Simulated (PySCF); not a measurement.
**Proton affinity (−ΔH): calculation against experiment**

Level of theory: M06-2X/def2-TZVP single points in PySCF, grid level 3; every species was optimised with PBE0-D3(BJ)/def2-SVP. Zero-point and thermal terms (298.15 K, 1 bar) come from unscaled PBE0-D3(BJ)/def2-SVP harmonic frequencies, with soft modes damped to free rotors in the entropy.

| molecule | computed / kJ/mol | measured / kJ/mol | difference |
| --- | --- | --- | --- |
| water, `O` (H2O) | 693 | 691 | 2 |
| propylene, `C=CC` (C3H6) | 748 | 752 | -4 |
| phosphine, `P` (PH3) | 778 | 785 | -7 |
| `CCCS` (C3H8S) | 792 | 795 | -3 |
| methylamine, `CN` (CH5N) | 893 | 899 | -6 |

Measured values: NIST Chemistry WebBook, evaluated or the median of agreeing entries. Evaluated proton affinities, basicities and acidities carry uncertainties of about 8 kJ/mol, some more. Mean signed difference -3.3 kJ/mol, mean absolute 4.3 kJ/mol, over these rows.

Q: What do calculation and experiment give for hydrazine, `NN` (H4N2)?

A: Computed 858 kJ/mol, measured 853 kJ/mol.

Run times: 6 timed runs behind this (inputs of 3 to 12 atoms) took 5.7 s to 7 min of wall time each (median 55 s), on one thread of various Arm Neoverse and Intel Xeon processors. The hosts were shared, so the times are rough.
